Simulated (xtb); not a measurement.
xtb was given this input:
```
$ xtb mol.xyz --gfn 0 --chrg 0 --uhf 5 --json

# file mol.xyz
9

C      0.03643608     1.13523166     0.30091216
C      0.06332066    -1.14075396     0.27440395
C      0.78434756     0.01305905    -0.32576129
C     -0.65722656    -0.00261496    -0.44203833
H     -0.05911017     1.19718400     1.38170604
H      0.07077611     2.09485536    -0.19578110
H     -0.03043843    -1.23009773     1.35343571
H      0.12017894    -2.08747192    -0.24449230
H     -1.46267287    -0.00400040    -1.13996730
```

The input sets five unpaired electrons, a sextet: a highly excited state of this C4H5 radical, whose ground state is a doublet. What does this run give for the partial charges in atom order, total energy?


```yaml
partial_charges_in_atom_order: C1 -0.16, C2 -0.16, C3 -0.05, C4 -0.02, H5 0.08, H6 0.08, H7 0.08, H8 0.08, H9 0.05
total_energy: -10.452641 Ha
```
